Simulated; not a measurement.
Born–Oppenheimer molecular dynamics of FH₅SSi (8 atoms, charge 0, multiplicity 1). It starts at the highest image of a converged band. Of that band: Neighbouring images differ by up to 1.8 eV, so the band resolves the path poorly. A vibrational analysis at the climbing image gives one clearly imaginary mode, 1161i cm⁻¹: a first-order saddle point.

The calculation used RKS B3LYP-D4/def2-SVP.

```json
{"ensemble": "NVE (velocity Verlet)", "time step": "0.5 fs", "steps asked": "200", "starting velocities drawn for": "100 K", "seed": "5488"}
```

Frames 2.5 fs apart, positions in Å, forces in eV/Å.

Velocities at 55 fs (Å/ps):

```
Si -16.46 -3.19 1.75
H 76.50 47.56 74.29
H -9.58 -15.35 -17.83
H -18.49 -1.88 0.11
F 8.41 -1.08 -6.81
S 6.29 1.12 -2.06
H 4.15 -0.92 -7.89
H 47.70 44.12 96.31
```

```xyz
8
Properties=species:S:1:pos:R:3:forces:R:3 time_fs=55 energy_less_start_eV=-2.001 T=2679
Si -0.558 -0.043 -0.107 2.48 -0.60 -1.43
H 1.224 1.613 3.479 0.82 0.23 -0.11
H 0.308 -0.993 0.691 0.03 0.54 -0.27
H -0.172 1.399 -0.170 0.08 -0.25 0.11
F -0.525 -0.657 -1.641 0.11 0.35 0.52
S -2.417 -0.154 0.641 -2.59 0.03 1.01
H -2.390 -1.505 0.650 -0.09 -0.06 0.08
H 0.520 1.411 3.569 -0.84 -0.24 0.10
8
Properties=species:S:1:pos:R:3:forces:R:3 time_fs=57.5 energy_less_start_eV=-1.782 T=2398
Si -0.597 -0.052 -0.104 3.94 -0.66 -2.54
H 1.411 1.730 3.666 -1.38 -0.38 0.25
H 0.285 -1.015 0.640 0.09 0.48 -0.04
H -0.215 1.387 -0.166 0.12 -0.16 0.14
F -0.504 -0.660 -1.657 -0.10 0.52 0.86
S -2.405 -0.151 0.636 -3.89 -0.25 1.48
H -2.382 -1.508 0.633 -0.15 0.06 0.11
H 0.642 1.522 3.809 1.38 0.37 -0.26
8
Properties=species:S:1:pos:R:3:forces:R:3 time_fs=60 energy_less_start_eV=-1.642 T=2216
Si -0.626 -0.062 -0.107 4.88 -0.55 -3.41
H 1.536 1.831 3.864 0.34 0.09 -0.09
H 0.268 -1.009 0.587 0.31 0.18 0.30
H -0.252 1.366 -0.153 0.18 0.09 0.12
F -0.483 -0.660 -1.670 -0.31 0.60 1.00
S -2.399 -0.149 0.635 -4.86 -0.41 1.86
H -2.384 -1.508 0.623 -0.19 0.09 0.13
H 0.828 1.650 4.037 -0.35 -0.09 0.08
8
Properties=species:S:1:pos:R:3:forces:R:3 time_fs=62.5 energy_less_start_eV=-1.560 T=2112
Si -0.645 -0.073 -0.117 5.21 -0.34 -3.64
H 1.678 1.936 4.056 0.97 0.23 -0.31
H 0.269 -0.993 0.551 0.44 -0.07 0.51
H -0.277 1.351 -0.134 0.20 0.23 0.06
F -0.464 -0.658 -1.681 -0.46 0.60 0.95
S -2.402 -0.147 0.637 -5.16 -0.40 1.97
H -2.397 -1.503 0.620 -0.23 -0.02 0.15
H 0.995 1.774 4.270 -0.97 -0.23 0.30
8
Properties=species:S:1:pos:R:3:forces:R:3 time_fs=65 energy_less_start_eV=-1.628 T=2199
Si -0.653 -0.085 -0.135 5.03 -0.14 -2.98
H 1.861 2.051 4.236 -1.32 -0.29 0.49
H 0.295 -0.979 0.545 0.23 -0.02 0.41
H -0.292 1.348 -0.112 0.15 0.12 -0.03
F -0.445 -0.655 -1.688 -0.53 0.50 0.71
S -2.416 -0.146 0.643 -4.64 -0.35 1.74
H -2.425 -1.498 0.626 -0.25 -0.11 0.15
H 1.121 1.887 4.515 1.32 0.29 -0.50
8
Properties=species:S:1:pos:R:3:forces:R:3 time_fs=67.5 energy_less_start_eV=-1.839 T=2469
Si -0.651 -0.097 -0.159 4.34 0.11 -1.58
H 1.986 2.153 4.439 0.18 0.04 -0.08
H 0.333 -0.966 0.562 -0.15 0.18 0.10
H -0.297 1.351 -0.091 0.08 -0.12 -0.15
F -0.429 -0.650 -1.693 -0.51 0.30 0.25
S -2.437 -0.146 0.652 -3.52 -0.40 1.24
H -2.466 -1.500 0.641 -0.23 -0.06 0.15
H 1.306 2.014 4.737 -0.18 -0.04 0.08
8
Properties=species:S:1:pos:R:3:forces:R:3 time_fs=70 energy_less_start_eV=-1.977 T=2648
Si -0.639 -0.109 -0.187 3.14 0.44 0.10
H 2.121 2.256 4.635 1.04 0.19 -0.54
H 0.363 -0.943 0.585 -0.37 0.22 -0.15
H -0.297 1.348 -0.080 0.03 -0.24 -0.26
F -0.414 -0.644 -1.697 -0.41 0.00 -0.43
S -2.465 -0.147 0.664 -2.19 -0.50 0.61
H -2.522 -1.505 0.665 -0.19 0.08 0.13
H 1.480 2.139 4.965 -1.04 -0.19 0.54
8
Properties=species:S:1:pos:R:3:forces:R:3 time_fs=72.5 energy_less_start_eV=-2.044 T=2735
Si -0.620 -0.120 -0.214 1.63 0.78 1.60
H 2.299 2.368 4.810 -1.20 -0.20 0.71
H 0.372 -0.907 0.601 -0.29 0.04 -0.20
H -0.295 1.332 -0.083 0.03 -0.11 -0.32
F -0.400 -0.638 -1.703 -0.27 -0.34 -1.22
S -2.498 -0.148 0.676 -0.98 -0.48 0.03
H -2.588 -1.506 0.696 -0.12 0.12 0.09
H 1.611 2.255 5.215 1.20 0.20 -0.71
8
Properties=species:S:1:pos:R:3:forces:R:3 time_fs=75 energy_less_start_eV=-2.073 T=2772
Si -0.598 -0.129 -0.238 0.14 1.04 2.58
H 2.424 2.472 5.017 0.03 0.00 -0.02
H 0.365 -0.870 0.605 0.02 -0.29 -0.04
H -0.292 1.310 -0.106 0.05 0.18 -0.31
F -0.387 -0.634 -1.712 -0.15 -0.64 -1.87
S -2.532 -0.151 0.689 -0.04 -0.30 -0.42
H -2.661 -1.500 0.733 -0.03 0.02 0.05
H 1.795 2.380 5.433 -0.03 0.00 0.02
8
Properties=species:S:1:pos:R:3:forces:R:3 time_fs=77.5 energy_less_start_eV=-1.993 T=2669
Si -0.576 -0.137 -0.256 -0.95 1.16 2.95
H 2.553 2.575 5.220 1.05 0.13 -0.79
H 0.359 -0.850 0.608 0.28 -0.51 0.12
H -0.286 1.299 -0.146 0.06 0.34 -0.24
F -0.374 -0.631 -1.728 -0.08 -0.81 -2.10
S -2.566 -0.154 0.701 0.64 -0.10 -0.73
H -2.737 -1.493 0.773 0.05 -0.08 0.01
H 1.975 2.505 5.655 -1.05 -0.13 0.79
8
Properties=species:S:1:pos:R:3:forces:R:3 time_fs=80 energy_less_start_eV=-1.931 T=2591
Si -0.556 -0.141 -0.269 -1.37 1.09 2.85
H 2.726 2.684 5.391 -1.04 -0.10 0.88
H 0.368 -0.859 0.616 0.21 -0.41 0.00
H -0.276 1.306 -0.200 0.01 0.18 -0.14
F -0.362 -0.631 -1.750 -0.09 -0.78 -1.77
S -2.599 -0.157 0.711 1.09 -0.02 -0.91
H -2.809 -1.491 0.813 0.16 -0.05 -0.04
H 2.111 2.624 5.908 1.04 0.10 -0.88
8
Properties=species:S:1:pos:R:3:forces:R:3 time_fs=82.5 energy_less_start_eV=-1.908 T=2559
Si -0.538 -0.144 -0.275 -1.35 0.82 2.32
H 2.852 2.789 5.602 -0.09 -0.01 0.08
H 0.389 -0.891 0.624 -0.07 -0.10 -0.27
H -0.266 1.322 -0.263 -0.04 -0.14 0.02
F -0.350 -0.633 -1.777 -0.17 -0.60 -0.98
S -2.631 -0.161 0.720 1.37 -0.02 -1.00
H -2.871 -1.491 0.852 0.27 0.05 -0.09
H 2.294 2.748 6.122 0.09 0.01 -0.08
```

Of the whole run (100 fs, mean temperature of the second half 2405 K): The conserved energy stayed within 0.17 meV per atom of its start (net change 0.067 meV per atom), so the integration is sound. The kinetic energy rose, since the run started high on the potential surface and went downhill. It ends in pieces (FH3SSi + H2), so much of that is their flight and rotation, not heat. A run of 0.1 ps of so small a system gives no equilibrium averages. The orbitals stay closed-shell, which can raise the energy where a bond breaks towards radicals; this wasn't checked here.

Run time: 7.1 min on 1 thread of Arm Neoverse V1, with other jobs on the host, peak memory 0.16 GiB.
